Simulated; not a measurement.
Job for the program: R-CCSD(T)/def2-SVPD on Si2H6 (SMILES [SiH3][SiH3]) with ghost functions, monomers drawn apart or pushed together.

Input:
```yaml
crystal:
  periodic: [false, false, false]
  atoms:
    - {symbol: Si, position_ang: [0.74856966, -0.99053090, 3.52593137]}
    - {symbol: Si, position_ang: [-0.78004663, 0.78575075, 3.62490867]}
    - {symbol: H, position_ang: [2.04316708, -0.60786986, 4.13870383]}
    - {symbol: H, position_ang: [1.01808466, -1.38242718, 2.11557743]}
    - {symbol: H, position_ang: [0.21742004, -2.18361512, 4.22763739]}
    - {symbol: H, position_ang: [-1.01257180, 1.13596021, 5.04765263]}
    - {symbol: H, position_ang: [-2.06743945, 0.39039537, 3.00917344]}
    - {symbol: H, position_ang: [-0.23821646, 1.96954484, 2.91937224]}
basis:
  gaussian:
    orbitals: def2-SVPD
    ghost_atoms:
      - {symbol: Br, position_ang: [-0.49929743, 0.26644676, -0.20399063]}
      - {symbol: H, position_ang: [0.26136496, -0.57131658, 0.66736226]}
magnetization: {spin_polarized: false}
correlation: {method: ccsd_t, electrons: outside_noble_gas}
scf: {lower_state_search: off}
```

Program output:

```
Functional definition: HF
[...]
these checks for a lower state are left out or cut short: stability, starts, cluster_reference, orbital_swaps, neighbouring_geometries, increment
integrals: 0.33 GiB planned
1244 factors; integrals over basis functions are off by at most 8.8e-4 eV
mean field: 0.39 GiB planned
mean field evaluation 1: about -15813.2461 eV, gradient 1.3e1 eV
mean field evaluation 2: about -15813.2470 eV, gradient 1.3e1 eV
mean field evaluation 4: about -15814.2858 eV, gradient 6.4e-1 eV
mean field evaluation 8: about -15814.2889 eV, gradient 2.5e-2 eV
mean field -15814.28889842 eV, -581.1643977070 hartree, gradient 6.7e-6 eV, S^2 0.000000; 0 other end points of the search recorded, 0 dependent functions left out
10 core orbitals not correlated
reference -15814.28889842 eV, -581.1643977070 hartree; 7, 7 occupied and 128, 128 virtual orbitals, 1244 factors
second order -6.07072780 eV of doubles, -0.00000000 eV of singles
coupled cluster: 0.86 GiB planned
cycle   1  -7.11792152 eV  change    -1.0e0 eV  update   7.5e-2
cycle   2  -7.48257157 eV  change   -3.6e-1 eV  update   2.5e-2
cycle   3  -7.49493954 eV  change   -1.2e-2 eV  update   6.3e-3
cycle   4  -7.49181132 eV  change    3.1e-3 eV  update   2.2e-3
cycle   5  -7.49113086 eV  change    6.8e-4 eV  update   6.2e-4
cycle   6  -7.49105889 eV  change    7.2e-5 eV  update   1.6e-4
cycle   7  -7.49105802 eV  change    8.7e-7 eV  update   4.3e-5
cycle   8  -7.49106701 eV  change   -9.0e-6 eV  update   1.2e-5
perturbative correction -0.19011704 eV, -0.0069866725 hartree
Total energy: -15821.97008248 eV, -581.4466760145 hartree
Checks for a lower state left out: stability, starts, cluster_reference, orbital_swaps, neighbouring_geometries, increment
```

Self-consistency was reached.

Cost: roughly 11 core-seconds.
